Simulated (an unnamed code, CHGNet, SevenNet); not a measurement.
# Zn3P2 (P4₂/nmc, No. 137): properties by level of theory

| level (code) | equilibrium lattice constant a (Å) | c axis length (Å) |
|---|---|---|
| CHGNet-r²SCAN | 7.970 | 11.460 |
| SevenNet-0 | 8.103 | 11.530 |
| LDA (unnamed code) | 7.892 | 11.108 |
| PBE-D3(BJ) (unnamed code) | 7.992 | 11.259 |
| r²SCAN+rVV10 (unnamed code) | 8.000 | 11.285 |

Caveats: the relaxation could not lower the start's symmetry, so the cell can be a saddle point above a distorted one (CHGNet-r²SCAN, SevenNet-0, PBE-D3(BJ)). The unnamed code's density-functional and Hartree–Fock values are scalar-relativistic unless marked +SOC, with PAW data made under PBE.

Computed values are for the static lattice.

The unnamed code is a first-principles code.
